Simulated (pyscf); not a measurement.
`[F][C]([F])([SiH3])[O][SiH3]` → `[F][SiH3]` + `[F][C][O][SiH3]` [singlet] (1,1-elimination; singlet surface; C–Si, C–F broken, F–Si formed). Structures and frequencies: ωB97X-D3(BJ)/def2-SVP in PySCF. Energies in eV from the reactant's lowest minimum found.

| level | barrier | reaction energy |
|---|---|---|
| ωB97X-D3(BJ)/def2-TZVP | (withheld) | (withheld) |
| PBE/def2-TZVP | 1.08 | +0.81 |
| B3LYP-D3(BJ)/def2-TZVP | 1.19 | +0.71 |
| PBE0-D3(BJ)/def2-TZVP | 1.30 | +0.99 |
| M06-2X/def2-TZVP | (withheld) | +0.76 |
| HF/def2-TZVP | 1.53 | +0.31 |

Question: Fill in the missing entries.

Answer: 
- ωB97X-D3(BJ)/def2-TZVP, barrier: 1.29
- ωB97X-D3(BJ)/def2-TZVP, reaction energy: +0.83
- M06-2X/def2-TZVP, barrier: 1.38

The functionals in the table span 0.30 eV in this barrier, from PBE to M06-2X. F–C(F)(SiH₃)–O–SiH₃ lies 3.44 eV over its isomer F–CH₂–SiH₂–O–SiH₂–F (electronic energy, ωB97M-D3(BJ)). This is the saddle that the search found; another between the same sides may lie lower.
